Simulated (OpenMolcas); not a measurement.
**doublet BH3S+ at 3 levels**

Wanted: a comparison of 3 runs (UHF/STO-3G, ROMP2/STO-3G, ROCCSD(T)/STO-3G) of doublet BH3S+. 

The results are computed with OpenMolcas 26.06.

1 further run of the same task is left out (set aside as unsound or not needed).

## Step 1: The structure to begin with

BH3S+ has 5 atoms, charge +1, and is taken as a doublet. As SMILES of the parent species, `BS`. Geometry: relaxed at PBE0-D4/def2-TZVP. That shape belongs to the parent species and isn't relaxed for this state.

Bond lengths: B1–S2 1.765 Å, B1–H3 1.192 Å, B1–H4 1.190 Å, S2–H5 1.344 Å. Angles: B1–S2–H5 99.2°, S2–B1–H3 115.8°, S2–B1–H4 121.4°, H3–B1–H4 122.7°.

## Step 2: A single-point energy at UHF/STO-3G (run 1)

Contents of coord.xyz:

```xyz
5

B     -0.392100    -0.421000     0.088100
S      0.161700     1.236900    -0.154300
H     -1.562900    -0.556400     0.264200
H      0.367100    -1.337600     0.074200
H      1.476100     1.004400    -0.313600
```

Contents of run.input:

```
* BH3S Hartree-Fock
>>> EXPORT MOLCAS_PRINT=2

&GATEWAY
  BasLib=$CurrDir
  Coord=coord.xyz
  Basis=STO-3G
  Group=NoSym

&SEWARD

&SCF
  UHF
  Charge=1
  Spin=2
  Thresholds=1e-10 1e-07 1e-07 1e-05
  PrOrbitals=1 1
```

The basis set STO-3G is read from a file made from the Basis Set Exchange's data (not shown).

Command:

```
$ export MOLCAS_MEM=1860
$ pymolcas run.input > run.log
```

The program printed:

```text
--- Start Module: gateway ---
[...]
--- Stop Module: gateway /rc=_RC_ALL_IS_WELL_ ---
--- Start Module: seward ---
[...]
      Basis functions           17
--- Stop Module: seward /rc=_RC_ALL_IS_WELL_ ---
[...]
--- Start Module: scf ---
[...]
       Convergence after  17 Iterations
[...]
::    Total SCF energy                               -419.0272916900
[...]
      Total spin, S                                     0.5024669851
[...]
      Total electronic charge=   23.000000
      Total            charge=    1.000000
[...]
      Dipole Moment (debye):
      Origin of the operator (angstrom)=    0.0247    0.7394   -0.0856
                   X=  1.4879E+00               Y= -3.8838E-01               Z= -1.6787E-01           Total=  1.5469E+00
      Center of Charge (angstrom)
[...]
--- Stop Module: scf /rc=_RC_ALL_IS_WELL_ ---
[...]
```

Run time: 4.2 s. Hardware: 1 thread of AMD EPYC 7R43 (Zen 3), shared host; peak memory 0.36 GiB.

## Step 3: The energy at ROMP2/STO-3G (run 2)

coord.xyz is that of step 2.

Contents of run.inp:

```
* BH3S ROMP2

&gateway
  baslib=$CurrDir
  coord=coord.xyz
  basis=STO-3G
  group=NoSym

&seward

&scf
  uhf
  charge=1
  spin=2
  thresholds=1e-10 1e-07 1e-07 1e-05
  prorbitals=1 1

&rasscf
  fileorb=$Project.UnaOrb
  spin=2
  nactel=1 0 0
  inactive=11
  ras2=1
  outorbitals=Canonical
  orblisting=Nothing

&caspt2
  ipea=0.0
  frozen=6
```

The basis set STO-3G is read from a file made from the Basis Set Exchange's data (not shown).

Command:

```
$ export MOLCAS_MEM=1860
$ pymolcas run.inp > run.log
```

The program printed:

```text
--- Start Module: gateway ---
[...]
--- Stop Module: gateway /rc=_RC_ALL_IS_WELL_ ---
[...]
      Basis functions           17
[...]
       Convergence after  17 Iterations
[...]
::    Total SCF energy                               -419.0272916900
[...]
      Total spin, S                                     0.5024669851
[...]
--- Start Module: rasscf ---
[...]
      Number of active orbitals                  1
[...]
      Spin quantum number                      0.5
[...]
      Active orbitals                            1
[...]
      Number of CSFs                             1
[...]
      Number of root(s) required                 1
[...]
      Convergence after  6 iterations
[...]
      printout of CI-coefficients larger than  0.05 for root  1
      energy=    -419.025995
      conf/sym  1     Coeff  Weight
             1  u   1.00000 1.00000
      Natural orbitals and occupation numbers for root  1
      sym 1:   1.000000
      ************************************************************************************************************************
      *                                                    Final results                                                     *
[...]
::    RASSCF root number  1 Total energy:   -419.02599514
[...]
      Total electronic charge=   23.000000
      Total            charge=    1.000000
[...]
      Dipole Moment (debye):
      Origin of the operator (angstrom)=    0.0247    0.7394   -0.0856
                   X=  1.4872E+00               Y= -3.8397E-01               Z= -1.6821E-01           Total=  1.5452E+00
      Center of Charge (angstrom)
[...]
--- Stop Module: rasscf /rc=_RC_ALL_IS_WELL_ ---
[...]
--- Start Module: caspt2 ---
[...]
 ###    WARNING: User changed nr of frozen orbitals.                         ###
 ###############################################################################
[...]
      E2 (Variational):          -0.0552230429
      Total energy:            -419.0812181782
[...]
      Reference weight:           0.97440
[...]
::    CASPT2 Root  1     Total energy:   -419.08121818
[...]
--- Stop Module: caspt2 /rc=_RC_ALL_IS_WELL_ ---
[...]
```

It took 6.6 s on 1 thread of AMD EPYC 7R43 (Zen 3), shared host; peak memory 0.36 GiB.

## Step 4: A single-point energy at ROCCSD(T)/STO-3G (run 3)

coord.xyz is that of step 3.

Contents of run.inp:

```
&GATEWAY
 BasLib=$CurrDir
 Coord=coord.xyz
 Basis=STO-3G
 Group=NoSym

&SEWARD

&SCF
 UHF
 Charge=1
 Spin=2
 Thresholds=1e-10 1e-07 1e-07 1e-05
 PrOrbitals=1 1

&RASSCF
 FileOrb=$Project.UnaOrb
 Spin=2
 Nactel=1 0 0
 Inactive=11
 Ras2=1
 OutOrbitals=Canonical
 OrbListing=Nothing

&MOTRA
 JobIph
 Frozen=6

&CCSDT
 CCT
 Triples=3
 Iterations=80
 Accuracy=1e-08
 Extrapolation=5 4
```

The basis set STO-3G is read from a file made from the Basis Set Exchange's data (not shown).

Command:

```
$ export MOLCAS_MEM=1860
$ pymolcas run.inp > run.log
```

The program printed:

```text
--- Start Module: gateway ---
[...]
--- Stop Module: gateway /rc=_RC_ALL_IS_WELL_ ---
[...]
      Basis functions           17
[...]
       Convergence after  17 Iterations
[...]
::    Total SCF energy                               -419.0272916900
[...]
      Total spin, S                                     0.5024669851
[...]
      Number of active orbitals                  1
[...]
      Spin quantum number                      0.5
[...]
      Active orbitals                            1
[...]
      Number of CSFs                             1
[...]
      Number of root(s) required                 1
[...]
      Convergence after  6 iterations
[...]
      printout of CI-coefficients larger than  0.05 for root  1
      energy=    -419.025995
      conf/sym  1     Coeff  Weight
             1  u   1.00000 1.00000
      Natural orbitals and occupation numbers for root  1
      sym 1:   1.000000
      ************************************************************************************************************************
      *                                                    Final results                                                     *
[...]
::    RASSCF root number  1 Total energy:   -419.02599514
[...]
      Total electronic charge=   23.000000
      Total            charge=    1.000000
[...]
      Dipole Moment (debye):
      Origin of the operator (angstrom)=    0.0247    0.7394   -0.0856
                   X=  1.4872E+00               Y= -3.8397E-01               Z= -1.6821E-01           Total=  1.5452E+00
      Center of Charge (angstrom)
[...]
--- Start Module: motra ---
[...]
      *** WARNING: Default frozen orbitals is overwritten by user input.
      *** Default values:   6
[...]
--- Stop Module: motra /rc=_RC_ALL_IS_WELL_ ---
--- Start Module: ccsdt ---
[...]
      Convergence after                    15  Iterations
      Total energy (diff) :    -419.10377721       0.00000001
[...]
 METHOD                       : CCSD+T(CCSD)+<T3(1)WT1>+<T3(1)UT2> = CCSD(T)
[...]
       CCSD     =      -419.1037772058326
[...]
--- Stop Module: ccsdt /rc=_RC_ALL_IS_WELL_ ---
[...]
```

It took 6.3 s on 1 thread of AMD EPYC 7R43 (Zen 3), shared host; peak memory 0.36 GiB.

## Step 5: The series

| run | level | frozen core orbitals | cc max iter | energy (Eh) | wall time |
| --- | --- | --- | --- | --- | --- |
| 1 | UHF/STO-3G | – | – | -419.027292 | 4.2 s |
| 2 | ROMP2/STO-3G | 6 | – | -419.081218 | 6.6 s |
| 3 | ROCCSD(T)/STO-3G | 6 | 80 | -419.104391 | 6.3 s |

## Step 6: What came out

| quantity | value |
| --- | --- |
| run 3: total energy | -419.10439 Eh |
| run 3: (T) correction | -0.61 mEh |

What this shows: In runs 1, 2, 3 the basis is minimal, so the values are rough. All runs together took 17 s, the longest 6.6 s.
